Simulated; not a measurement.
in.yaml

```yaml
crystal:
  periodic: [false, false, false]
  atoms:
    - {symbol: Co, position_ang: [0.000000, 0.000000, 0.000000]}
    - {symbol: Si, position_ang: [0.000000, 0.000000, 2.230600]}
basis:
  gaussian: {orbitals: def2-TZVPP}
magnetization: {spin_polarized: true, initial_magnetization: 3}
hamiltonian: {xc: {name: PBE0}}
output: {orbitals: {seedname: orbitals}}
```

```sh
$ dft run in.yaml --threads 2 --pin off --events-out ev --progress --plain --max-ram 24576MiB --backend cuda --devices 0, --max-vram 18GiB
```

The program prints:

```
862 factors; their error is unknown
mean field evaluation 1: about -45472.6148 eV, gradient 8.9e1 eV
mean field evaluation 2: about -44871.6918 eV, gradient 3.0e2 eV
mean field evaluation 4: about -45412.8811 eV, gradient 1.5e2 eV
mean field evaluation 8: about -45492.3362 eV, gradient 1.3e-1 eV
mean field evaluation 16: about -45492.4897 eV, gradient 3.3e-5 eV
mean field evaluation 32: about -45492.4093 eV, gradient 4.2e-1 eV
mean field -45492.48967425 eV, -1671.8181596118 hartree, gradient 2.9e-6 eV, S^2 3.895662; 3 other end points of the search recorded, 0 dependent functions left out
reference -45492.48969762 eV, -1671.8181604706 hartree; 22, 19 occupied and 84, 87 virtual orbitals, 862 factors
Total energy: -45492.48969762 eV, -1671.8181604706 hartree
```

Ran on 2 threads of AMD EPYC 7R13 with a shared H100 80 GB, shared host: 15 s wall, 0.77 GiB peak host memory.
